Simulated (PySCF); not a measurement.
# N2H (dinitrogen monohydride) at UMP2/STO-3G

What is the energy change on altering one bond length of N2H (dinitrogen monohydride) at UMP2/STO-3G? Input form: a Python script.

The results are computed with PySCF 2.14.0.

10 further runs of the same task are left out: 10 set aside as unsound or not needed.

## Step 1: The structure to begin with

N2H has 3 atoms, charge 0, and is taken as a doublet. As SMILES, `[N]=N`. The shape is that of a GFN2-xTB optimisation.

Bond lengths: N1–N2 1.164 Å, N2–H3 1.037 Å. Angles: N1–N2–H3 124.8°.

## Step 2: The energy at UMP2/STO-3G

job.py

```python
from pyscf import gto, mp

system = gto.M(
    atom=[
    ('N', (0.715210, -0.640440, 0.325220)),
    ('N', (-0.243160, -0.185380, -0.152740)),
    ('H', (-0.472040, 0.825820, -0.172480)),
],
    spin=1,
    verbose=3,
    basis='sto-3g',
    max_memory=1860,
)

mf = system.UHF()
mf.conv_tol = 1e-10
mf.kernel()
if not mf.converged:
    mf = mf.newton().run(mf.mo_coeff, mf.mo_occ)

pt = mp.MP2(mf, frozen=2).run()
etot = pt.e_tot
print(f'total energy: {etot:.8f} hartree')
```

Launch:

```
$ OMP_NUM_THREADS=1 python job.py
```

The program printed:

```text
converged SCF energy = -107.982355178416  <S^2> = 0.90708905  2S+1 = 2.1513615
E(UMP2) = -108.077529539794  E_corr = -0.095174361378202
E(SCS-UMP2) = -108.07802692675  E_corr = -0.095671748333763
total energy: -108.07752954 hartree
```

It took 0.78 s on 1 thread of Arm Neoverse V1, shared host; peak memory 0.12 GiB.

## Step 3: The distorted shape at the same level

run.py

```python
from pyscf import gto, mp

mol = gto.M(
    atom='N 0.898305 -1.449360 0.341011; N -0.060065 -0.994300 -0.136949; H -0.472040 0.825820 -0.172480',
    spin=1,
    verbose=3,
    max_memory=1860,
    basis='sto-3g',
)

mf = mol.UHF()
mf.conv_tol = 1e-10
mf.kernel()
if not mf.converged:
    mf = mf.newton().run(mf.mo_coeff, mf.mo_occ)

pt = mp.MP2(mf, frozen=2).run()
e_final = pt.e_tot
print('Final energy', e_final)
```

Launch:

```
$ OMP_NUM_THREADS=1 python run.py
```

The program printed:

```text
converged SCF energy = -107.951399846217  <S^2> = 0.83173916  2S+1 = 2.0801338
E(UMP2) = -108.119309930446  E_corr = -0.167910084228757
E(SCS-UMP2) = -108.113930327253  E_corr = -0.162530481036036
Final energy -108.11930993044611
```

It took 0.78 s on 1 thread of Arm Neoverse V1, shared host; peak memory 0.12 GiB.

## Step 4: Results

Level: UMP2/STO-3G, 2 core orbitals frozen.

| quantity | value |
| --- | --- |
| first shape: total energy | -108.07753 Eh |
| first shape: dipole moment (Hartree–Fock density) | 1.92 D |
| first shape: HOMO energy (Hartree–Fock orbitals) (highest over α and β) | -8.19 eV |
| first shape: LUMO energy (Hartree–Fock orbitals) (lowest over α and β) | 7.66 eV |
| first shape: correlation energy (2 core orbitals frozen) | -95.2 mEh |
| first shape: ⟨S²⟩ of the reference determinant | 0.907 |
| distorted shape: total energy | -108.11931 Eh |
| distorted shape: dipole moment (Hartree–Fock density) | 0.04 D |
| distorted shape: HOMO energy (Hartree–Fock orbitals) (highest over α and β) | -10.72 eV |
| distorted shape: LUMO energy (Hartree–Fock orbitals) (lowest over α and β) | 6.00 eV |
| distorted shape: correlation energy (2 core orbitals frozen) | -167.9 mEh |
| distorted shape: ⟨S²⟩ of the reference determinant | 0.832 |
| energy change with the N2–H3 bond stretched from 1.037 to 1.867 Å | -1.137 eV |

With the N2–H3 bond stretched from 1.037 to 1.867 Å the energy falls by 1.14 eV (110 kJ/mol). The first shape isn't relaxed at this level, so the change isn't measured from a minimum. The minimal basis adds a large error of its own. ⟨S²⟩ (first shape) is 0.91 where a pure doublet has 0.75: the reference is spin-contaminated. Mulliken charges (first shape) of the mean-field density run from -0.20 on N2 to +0.21 on H3.
